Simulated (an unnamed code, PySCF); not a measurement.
Dimer: C2H4 (SMILES C=C) (first 6 atoms) with C2H2 (SMILES C#C); geometry from B3LYP-D3(BJ)/def2-TZVP.
(charge 0, multiplicity 1):
```csv
atom,x (Å),y (Å),z (Å)
C,-0.3878,-0.5642,-0.4190
C,0.3435,0.5412,-0.4330
H,0.0664,-1.5477,-0.4226
H,-1.4705,-0.5308,-0.4056
H,-0.1107,1.5247,-0.4318
H,1.4262,0.5077,-0.4487
C,0.0256,0.0126,3.3421
C,0.0409,0.0209,4.5395
H,0.0131,0.0039,2.2768
H,0.0535,0.0296,5.6019
```

Monomers are frozen at their geometry in the pair; levels with a basis set take the counterpoise correction.

Frozen-core correlation. CBS(a, b) extrapolates the correlation energy as X⁻³ and adds the Hartree–Fock energy of set b.

Codes used: the unnamed code with Gaussian orbitals; PySCF for the dispersion terms.

PBE/def2-TZVPPD gives -48.0 meV for the interaction energy.

Question: Predict the shift from PBE, with its sign, for: PBE-D3(BJ)/def2-TZVPPD, r2SCAN/def2-TZVPPD, B3LYP/def2-TZVPPD, wB97M-V/def2-TZVPPD, B2PLYP/def2-TZVPPD, MP2/CBS(aug-cc-pVDZ, aug-cc-pVTZ), MP2/CBS(aug-cc-pVDZ, aug-cc-pVTZ) + ΔCCSD(T)/aug-cc-pVDZ.

Answer: PBE-D3(BJ)/def2-TZVPPD -31.2; r2SCAN/def2-TZVPPD -2.5; B3LYP/def2-TZVPPD 23.5; wB97M-V/def2-TZVPPD -14.3; B2PLYP/def2-TZVPPD 7.6; MP2/CBS(aug-cc-pVDZ, aug-cc-pVTZ) -22.5; MP2/CBS(aug-cc-pVDZ, aug-cc-pVTZ) + ΔCCSD(T)/aug-cc-pVDZ -15.2 meV. 2 of 7 lie above PBE; the widest gap is to PBE-D3(BJ)/def2-TZVPPD.
